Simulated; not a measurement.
**MgSi (singlet): the correlation ladder at distance Si1–Mg2 = 2.808 Å, cc-pVDZ**

An exercise on one series of results from a longer session: the logs are not shown, and one member is left open.

The runs use an electronic-structure code, Gaussian basis; cc-pVDZ, core rule «outside noble gas», up to 10 orbitals frozen.

Plan: UHF; CCSD(T) on RHF; CCSD(T) on UHF; BCCD(T) on RHF; CISD; CCSDT(Q) on RHF; CCSDT(Q) on UHF; CCSDTQ on RHF; CASSCF and MRCISD+Q, 2 electrons in 2 orbitals; CASSCF and NEVPT2, 2 electrons in 2 orbitals; Full CI.

40 further runs of the same task are left out: 24 for a known fault of the program, 11 that didn't finish, 5 set aside as unsound or not needed.

### The system

The geometry derives from a PBE0/def2-TZVP stationary point (not a proven minimum). One bond is set to the value named and the two fragments are kept rigid.

2 atoms, charge 0, spin multiplicity 1.

Atoms are counted from 1 here; the program's logs count them from 0.

Bond lengths: Si1–Mg2 2.808 Å.

The first run:

in.yaml

```yaml
crystal:
  periodic: [false, false, false]
  atoms:
    - {symbol: Si, position_ang: [0.000000, 0.000000, 0.000000]}
    - {symbol: Mg, position_ang: [0.000000, 0.000000, 2.808000]}
basis:
  gaussian: {orbitals: cc-pVDZ}
magnetization: {spin_polarized: true, initial_magnetization: 0}
hamiltonian: {xc: hf}
output: {orbitals: {seedname: orbitals}}
```

Command:

```
$ dft run in.yaml --threads 1 --pin off --events-out ev --progress --plain --max-ram 2393MiB
```

Among the steps run: UHF; CCSD(T) on RHF; CCSD(T) on UHF; BCCD(T) on RHF; CISD; CCSDT(Q) on RHF; CCSDT(Q) on UHF; CCSDTQ on RHF; CASSCF and MRCISD+Q, 2 electrons in 2 orbitals; CASSCF and NEVPT2, 2 electrons in 2 orbitals; Full CI.

One table of the session follows, with a row left open; its other results are not shown here.

| method | from FCI (kJ/mol) |
| --- | --- |
| RHF | +374.4 |
| RMP2 | +125.3 |
| CISD | +66.1 |
| RCCSD | +38.2 |
| RCCSD(T) | +19.6 |
| BCCD(T) | +20.2 |
| RCCSDT | +6.5 |
| RCCSDT(Q) | ? |
| RCCSDTQ | +0.2 |
| CASSCF pair | +291.4 |
| NEVPT2 pair | +94.2 |
| MRCISD pair | +40.0 |
| MRCISD+Q pair | +11.3 |
| FCI | 0 |

Q: Estimate the row for RCCSDT(Q) from the others.

**Answer.** from FCI (kJ/mol): +0.3. In the column «from FCI (kJ/mol)» it lies between RCCSDTQ (+0.2) and RCCSDT (+6.5).

Among the levels timed on like hardware and quicker than the yardstick, those that no quicker one beats, quickest first: CISD (0.78 s, +66.1 kJ/mol); MRCISD+Q pair (1.1 s, +11.3 kJ/mol); RCCSDT(Q) (2.9 s, +0.3 kJ/mol).

Left out of the table: UHF, UMP2, UCCSD, UCCSD(T), UCCSDT, UCCSDT(Q) (another determinant or state than the rows shown).

Limits of these values: The report flags that the cluster equations may have other roots. The yardstick is full CI for this spin, exact in this basis with these frozen cores. The program flags RCCSDT(Q), RCCSDTQ as in doubt, so those rows may rest on another solution; read them beside their warnings. Of the multireference levels listed MRCISD+Q pair comes nearest in total energy (+11.3 kJ/mol), which doesn't show that its space is the better one. Warnings in the runs' records: large difference, other roots.

Timing: 11 timed runs behind this (inputs of 2 atoms) took 0.78 to 18 s of wall time each (median 2 s), on one thread of Arm Neoverse V2. For example: BCCD(T)/cc-pVDZ, 2 s; CCSD(T)/cc-pVDZ (2 runs), 1.8 to 6 s each; CCSDT(Q)/cc-pVDZ (2 runs), 2.9 to 12 s each; CCSDTQ/cc-pVDZ, 18 s. This isn't a like-for-like benchmark. The hosts were shared, so the times are rough. The program was a development build.
